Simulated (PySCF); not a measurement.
One of the candidates below gave these computed data.

All candidates are C5H6.

| technique | computed result |
| --- | --- |
| Valence photoelectron | vertical ionisation energy: 8.97 eV [ΔSCF PBE0/def2-SVPD] |
| Triplet | lowest triplet excitation (Tamm–Dancoff): 4.01 eV [TDA PBE0/def2-SVPD] |
| 13C NMR | chemical shifts (computed TMS as zero) by class: 156.6 (1 C), 123.5 (2 C), 119.1 (1 C), 25.1 (1 C) ppm [GIAO PBE0/pcSseg-1] |
| UV, strongest line | among the 10 lowest singlet transitions: S4 at 6.99 eV (177 nm, f = 0.481) [TDDFT PBE0/def2-SVPD] |
| 1H NMR | chemical shifts (computed TMS as zero) by class: 7.44 (2 H), 5.55 (1 H), 5.27 (1 H), 5.23 (1 H), 2.14 (1 H) ppm [GIAO PBE0/pcSseg-1] |
| Rotational structure | rotational constants A, B, C: 19.550, 3.120, 3.035 GHz [PBE0-D3(BJ)/def2-SVP] |
| XPS | C1s 289.8, C1s 290.3, C1s 290.8 (×2), C1s 291.1 eV [ΔSCF SCAN, pcX-2 on the ionised atom, pcseg-1 elsewhere, spin-free X2C] |
| Dipole | 0.94 D [PBE0/def2-SVPD] |
| UV, first state | lowest singlet excitation: 5.32 eV (233 nm, f = 0.047) [TDDFT PBE0/def2-SVPD] |

Gas-phase values; electronic properties from PySCF, density fitting. Levels stand in brackets. Geometry: PBE0-D3(BJ)/def2-SVP, one conformer, isolated molecule. NMR classes are plain means over equivalent atoms (diastereotopic ones count apart unless rotation or inversion swaps them), as if these changed places fast.

Question: Which candidate is it?
A. `C=CC1C=C1`
B. `C=CC1=CC1`
C. `C#C/C=C\C`

Answer: A. It is `C=CC1C=C1`. Numbering: `[CH2:1]=[CH:2][CH:3]1[CH:4]=[CH:5]1`. Its formula, C5H6, gives 3 degrees of unsaturation: 1 ring and 2 π bonds in the structure found. 5 carbons fall into 4 classes; from least to most shielded: alkene CH carbon [C2] (156.6 ppm), alkene CH carbon [C4/C5] (123.5 ppm, 2 C), terminal =CH2 carbon [C1] (119.1 ppm), allylic carbon [C3] (25.1 ppm). Hydrogen classes from least to most shielded: 2 H on 2 alkene CH carbons, C4/C5 (7.44 ppm), 1 H on a terminal =CH2 carbon, C1 (5.55 ppm), 1 H on an alkene CH carbon, C2 (5.27 ppm), 1 H on a terminal =CH2 carbon, C1 (5.23 ppm), 1 H on an allylic carbon, C3 (2.14 ppm). The core levels belong to: C1s 289.8 eV, terminal =CH2 carbon [C1]; C1s 290.3 eV, alkene CH carbon [C2]; C1s 290.8 eV, alkene CH carbon [C4/C5]; C1s 291.1 eV, allylic carbon [C3]. The hole state at 290.3 eV has ⟨S²⟩ = 0.85 against 0.75, so that value is less sure. The hole state at 290.8 eV has ⟨S²⟩ = 0.82 against 0.75, so that value is less sure. S1 is mainly HOMO→LUMO (weight 0.89); the largest Löwdin shares of the orbital it empties are 0.34 on the terminal =CH2 carbon, 0.26 on an alkene CH carbon and 0.13 on the allylic carbon, of the orbital it fills 0.27 on each of 2 atoms of one kind (alkene CH carbon), 0.11 on an alkene CH carbon and 0.11 on the terminal =CH2 carbon. The optimised geometry has point group Cs and is an asymmetric top.

The others, at the same levels:
- `C#C/C=C\C` fails: it has 5 carbon classes against 4; its computed 13C shifts are 152.2 (1 C), 116.6 (1 C), 92.6 (1 C), 82.3 (1 C), 19.0 (1 C) ppm, 1H shifts are 6.14 (1 H), 5.57 (1 H), 3.30 (1 H), 2.05 (3 H) ppm and lowest triplet excitation (Tamm–Dancoff) is 3.34 eV (against 4.01 eV).
- `C=CC1=CC1` fails: it has 5 carbon classes against 4; its computed 13C shifts are 133.5 (1 C), 132.2 (1 C), 123.4 (1 C), 113.4 (1 C), 7.7 (1 C) ppm, 1H shifts are 7.06 (1 H), 6.89 (1 H), 5.99 (1 H), 5.85 (1 H), 1.23 (2 H) ppm and lowest singlet excitation is 5.09 eV (243 nm, f = 0.350) (against 5.32 eV).

Each candidate is one conformer, not necessarily the lowest. The conformers computed, where there is a choice (atom-mapped SMILES and torsion angles):
- `[CH2:1]=[CH:2][CH:3]1[CH:4]=[CH:5]1`: C1–C2–C3–C4 -150°
- `[CH2:1]=[CH:2][C:3]1=[CH:4][CH2:5]1`: C1–C2–C3–C4 180°

Cost: 8 timed runs behind this (inputs of 11 atoms) took 8.1 to 66 s of wall time each (median 20 s), on one thread (processor not recorded). For example: PBE0/pcSseg-1 NMR shielding (3 runs), 8.1 to 20 s each; PBE0-D3(BJ)/def2-SVP geometry optimisation, 14 s; TDDFT PBE0/def2-SVPD (3 runs), 33 to 66 s each. The times give a sense of scale, and aren't a controlled comparison.
